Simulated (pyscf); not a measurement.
H₂N–SiH₃ + H₂N–SiH₃ → H₃Si–NH–SiH₃ + NH₃, a four-centre exchange (singlet surface; N–Si, H–N broken, N–Si, H–N formed). Optimised with ωB97X-D3(BJ)/def2-SVP in PySCF. Energies in kcal/mol from the separated reactants.

Small-basis levels: PySCF, no dispersion term, spherical d functions. AM1 to PM7: differences of heats of formation from MOPAC, which are fitted to 298 K values and so differ in kind from electronic energies by zero-point and thermal terms. GFN2-xTB: tblite. Cost: rough CPU time at the saddle relative to B3LYP/6-31G*, from one job on a shared machine.

```csv
level,barrier,reaction energy,cost
HF/STO-3G,40.9,-4.5,0.04
HF/6-31G*,49.3,-2.4,0.08
SVWN5/6-31G*,10.3,-1.3,1
B3LYP/3-21G,16.0,+1.6,0.7
B3LYP/LANL2DZ,(withheld),+1.8,0.7
M06-2X/6-31G*,(withheld),-2.9,2
B3LYP/6-311+G**,36.7,-1.8,2
GFN2-xTB,29.1,+1.9,–
PM3,38.3,-8.5,–
ωB97M-D3(BJ)/def2-TZVP,(withheld),-2.6,–
```

Question: Complete the blanks.

Answer: 
- B3LYP/LANL2DZ, barrier: 30.6
- M06-2X/6-31G*, barrier: 26.2
- ωB97M-D3(BJ)/def2-TZVP, barrier: 31.4

Against the last row the barrier runs from -21.1 (SVWN5/6-31G*) to +17.9 kcal/mol (HF/6-31G*). ωB97M-D3(BJ)/def2-TZVP has limits of its own. On the reactant side the descent ends in a complex (not fully relaxed), 4.4 kcal/mol under the separated species and 34.3 kcal/mol under the saddle at ωB97X-D3(BJ)/def2-TZVP. On the product side the descent ends in a complex (not fully relaxed), 6.0 kcal/mol under the separated species and 39.7 kcal/mol under the saddle at ωB97X-D3(BJ)/def2-TZVP. This is the saddle that the search found; another between the same sides may lie lower.
